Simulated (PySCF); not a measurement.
Mapped SMILES: `[CH3:1][CH2:2][C:3](=[O:4])[O:5][CH3:6]`. Each H is labelled by its parent atom.

PySCF calculation with GIAO B97-2/pcSseg-2 shieldings and structure optimised with PBE0-D3(BJ)/def2-TZVP; averaged over atoms made equivalent by symmetry, fast rotation or ring inversion, non-relativistic, isolated molecule, one conformer.

Chemical shifts δ = σref − σ; TMS for $^{13}$C (σ = 185.38 ppm) and $^{1}$H (σ = 31.64 ppm); H2O for $^{17}$O (σ = 327.66 ppm), all at this level.

```csv
atoms,nucleus,count,δ (ppm)
C2,$^{13}$C,1,30.1
H(C1),$^{1}$H,3,1.05
O4,$^{17}$O,1,?
C1,$^{13}$C,1,?
O5,$^{17}$O,1,180.2
H(C6),$^{1}$H,3,3.59
C3,$^{13}$C,1,182.2
C6,$^{13}$C,1,?
H(C2),$^{1}$H,2,2.34
```

Estimate the values marked ?.

## Answers


- C6: 54.5 ppm, methyl carbon bonded to O; deshielded by the electronegative neighbour
- C1: 10.7 ppm, methyl carbon; saturated and bonded to C and H only
- O4: 416.4 ppm, ester carbonyl oxygen

Shifts are as computed. Against solution values, carbons near 30 ppm lie about +3 ppm off and those near 130 ppm about +7 ppm. Of 1211 compounds with measured shifts, 218 miss one by over three times the rms of a fit or turn the order of signals round; such compounds aren't used in these exercises. Unscaled 17O shifts of doubly bonded oxygen tend to come out too high, by tens of ppm or more. Experimental scales use liquid or dissolved standards, which lie at an offset from isolated H2O (liquid H2O: subtract about 36 ppm).

Cost: a run of the B97-2/pcSseg-2 NMR shielding calculation behind this (14 atoms in its input) took 33 s on 2 threads of AMD EPYC 7R43, with a peak memory of 2.1 GiB. The host was shared with other jobs.
